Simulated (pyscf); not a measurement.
H₃C–Al(CH₃)–NH₂ + H₂ → H₃C–AlH–CH₃ + NH₃, a four-centre exchange (singlet surface; Al–N, H–H broken, Al–H, H–N formed). Single points on ωB97X-D3(BJ)/def2-SVP structures (PySCF, gas phase). Energies in kcal/mol from the separated reactants.

Small-basis levels: PySCF, no dispersion term, spherical d functions. AM1 to PM7: differences of heats of formation from MOPAC. Cost: rough CPU time at the saddle relative to B3LYP/6-31G*, from one job on a shared machine.

| level | barrier | reaction energy | cost |
|---|---|---|---|
| HF/STO-3G | 39.2 | +21.2 | 0.04 |
| BP86/6-31G* | 18.2 | +19.0 | 1 |
| PBE/6-31G* | 16.6 | +19.0 | 1 |
| B3LYP/6-31G* | 22.4 | +18.6 | 1 |
| M06-2X/6-31G* | 21.6 | +21.6 | 3 |
| AM1 | 47.4 | +29.0 | – |
| PM7 | 25.3 | +61.4 | – |
| ωB97M-D3(BJ)/def2-TZVP | 20.4 | +19.0 | – |

Against the last row the barrier runs from -3.8 (PBE/6-31G*) to +27.0 kcal/mol (AM1). At BP86/6-31G*, PBE/6-31G*, PM7 this geometry lies under one side, so the entry may be no barrier of that level: it is a single point on another level's saddle. ωB97M-D3(BJ)/def2-TZVP has limits of its own. On the product side the descent ends in an adduct with a Al–N contact (not fully relaxed), 29.0 kcal/mol under the separated species and 29.2 kcal/mol under the saddle at ωB97X-D3(BJ)/def2-TZVP. What is counted as broken (Al–N) persists as a longer contact in the product adduct; parting that adduct is a step of its own. At the saddle there is also a short Al–H contact that neither side keeps. This is the saddle that the search found; another between the same sides may lie lower.
